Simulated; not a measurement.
The input, for the program:

```yaml
crystal:
  periodic: [false, false, false]
  atoms:
    - {symbol: Ga, position_ang: [-0.000056, -0.510653, 2.387858]}
    - {symbol: P, position_ang: [-0.000259, -0.197051, -0.074644]}
    - {symbol: Ge, position_ang: [-0.000055, -0.503034, -2.513619]}
    - {symbol: H, position_ang: [0.000371, 1.210738, 0.200405]}
basis:
  gaussian: {orbitals: "6-31G*"}
magnetization: {spin_polarized: false, initial_magnetization: 3}
correlation: {active_space: {ras: {orbitals: [5, 3, 50], electrons: 13, max_holes: 2, max_particles: 2}, fixed_orbitals: true}}
```

```sh
$ dft run in.yaml --threads 1 --pin off --events-out ev --progress --plain --max-ram 2393MiB
```

Output:

```
818 factors; integrals over basis functions are off by at most 9.7e-4 eV
mean field evaluation 1: about -118075.4962 eV, gradient 1.2e1 eV
mean field evaluation 2: about -118075.5339 eV, gradient 1.2e1 eV
mean field evaluation 4: about -118076.6136 eV, gradient 7.5e0 eV
mean field evaluation 8: about -118077.2414 eV, gradient 6.7e-1 eV
mean field evaluation 16: about -118077.3056 eV, gradient 1.5e-1 eV
mean field evaluation 32: about -118075.1454 eV, gradient 1.3e1 eV
mean field evaluation 64: about -118077.8696 eV, gradient 2.0e0 eV
mean field evaluation 96: about -118076.8799 eV, gradient 6.9e-2 eV
mean field evaluation 128: about -118075.5441 eV, gradient 1.0e1 eV
mean field evaluation 160: about -118077.8890 eV, gradient 1.0e0 eV
mean field evaluation 192: about -118075.6284 eV, gradient 3.6e0 eV
mean field evaluation 224: about -118077.0710 eV, gradient 1.9e0 eV
mean field evaluation 256: about -118077.3062 eV, gradient 4.4e-4 eV
mean field -118077.92330621 eV, -4339.2836454122 hartree, gradient 4.8e-6 eV, S^2 3.750000; 18 other end points of the search recorded, 0 dependent functions left out
reference -118077.92330621 eV, -4339.2836454122 hartree; 41, 38 occupied and 50, 53 virtual orbitals, 818 factors
state -118083.57872587 eV, -4339.4914782515 hartree
Total energy: -118083.57872587 eV, -4339.4914782515 hartree
```

Natural occupations: 1.9762 1.9655 1.9627 1.9479 1.9382 0.9949 0.9925 0.9885 0.0347 0.0256 0.0253 0.0233 0.0215 0.0096 0.0093 0.0093 0.0074 0.0066 0.0064 0.0058 0.0052 0.0049 0.0046 0.0045.

Ran on 1 thread of Arm Neoverse V1, shared host: 93 s wall, 0.35 GiB peak host memory.
